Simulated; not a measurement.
Input (r2SCAN/def2-TZVP):

Input:
```yaml
crystal:
  periodic: [false, false, false]
  atoms:
    - {symbol: Cl, position_ang: [-0.00000000, -0.00000000, -0.50551697]}
    - {symbol: O, position_ang: [0.00000000, 0.00000000, 1.07422357]}
basis:
  gaussian:
    orbitals: def2-TZVP
hamiltonian:
  xc: {name: r2SCAN}
magnetization: {spin_polarized: true, initial_magnetization: 1}
relax: {f_tol: 0.003, max_steps: 100}
```

Output:

```
Functional definition: r2SCAN
integrals: 0.01 GiB planned
407 factors; their error is unknown
mean field: 0.16 GiB planned
mean field evaluation 1: about -14560.3094 eV, gradient 3.8e1 eV
mean field evaluation 2: about -14525.6688 eV, gradient 9.6e1 eV
mean field evaluation 4: about -14565.8053 eV, gradient 4.8e0 eV
mean field evaluation 8: about -14565.9032 eV, gradient 1.3e-1 eV
mean field evaluation 16: about -14565.9033 eV, gradient 3.2e-5 eV
mean field -14565.90326921 eV, -535.2870720195 hartree, gradient 3.2e-5 eV, S^2 0.755597; 1 other end points of the search recorded, 0 dependent functions left out
the calculation of the forces begins
reference -14565.90327444 eV, -535.2870722118 hartree; 13, 12 occupied and 55, 56 virtual orbitals, 407 factors
relax step   1: F+E_penalty+E_count = -14565.90326921 eV  Δ(F+E_penalty+E_count) = +0.000e0 eV  max|allowed force component| = 1.375e-1 eV/Å  Δτ_max = 0.0000 Å  (58 SCF iters, accepted)
these checks for a lower state are left out or cut short: starts, cluster_reference, orbital_swaps, neighbouring_geometries, increment
integrals: 0.01 GiB planned
407 factors; their error is unknown
mean field: 0.16 GiB planned
mean field evaluation 32: about -14565.9034 eV, gradient 2.3e-5 eV
mean field -14565.90344137 eV, -535.2870783464 hartree, gradient 2.3e-5 eV, S^2 0.755597; 0 other end points of the search recorded, 0 dependent functions left out
the calculation of the forces begins
reference -14565.90344660 eV, -535.2870785388 hartree; 13, 12 occupied and 55, 56 virtual orbitals, 407 factors
relax step   2: F+E_penalty+E_count = -14565.90344137 eV  Δ(F+E_penalty+E_count) = -1.722e-4 eV  max|allowed force component| = 9.248e-2 eV/Å  Δτ_max = 0.0007 Å  (29 SCF iters, accepted)
these checks for a lower state are left out or cut short: starts, cluster_reference, orbital_swaps, neighbouring_geometries, increment
integrals: 0.01 GiB planned
407 factors; their error is unknown
mean field: 0.16 GiB planned
mean field -14565.90358223 eV, -535.2870835228 hartree, gradient 2.5e-5 eV, S^2 0.755596; 0 other end points of the search recorded, 0 dependent functions left out
the calculation of the forces begins
reference -14565.90358746 eV, -535.2870837151 hartree; 13, 12 occupied and 55, 56 virtual orbitals, 407 factors
relax step   3: F+E_penalty+E_count = -14565.90358223 eV  Δ(F+E_penalty+E_count) = -1.409e-4 eV  max|allowed force component| = 9.658e-4 eV/Å  Δτ_max = 0.0015 Å  (37 SCF iters, accepted)
integrals: 0.01 GiB planned
407 factors; their error is unknown
mean field: 0.16 GiB planned
mean field evaluation 64: about -14565.9036 eV, gradient 1.1e-1 eV
mean field -14565.90358223 eV, -535.2870835228 hartree, gradient 2.9e-5 eV, S^2 0.755596; 2 other end points of the search recorded, 0 dependent functions left out
the calculation of the forces begins
reference -14565.90358746 eV, -535.2870837151 hartree; 13, 12 occupied and 55, 56 virtual orbitals, 407 factors
Total energy: -14565.90358746 eV, -535.2870837151 hartree
Atom 0 at    -0.000000     0.000000    -0.503234 Å, force     0.000000    -0.000000    -0.000966 eV/Å
Atom 1 at     0.000000    -0.000000     1.071940 Å, force    -0.000000     0.000000     0.000966 eV/Å
Dipole moment:     0.000000    -0.000000    -0.270004 e Å
```
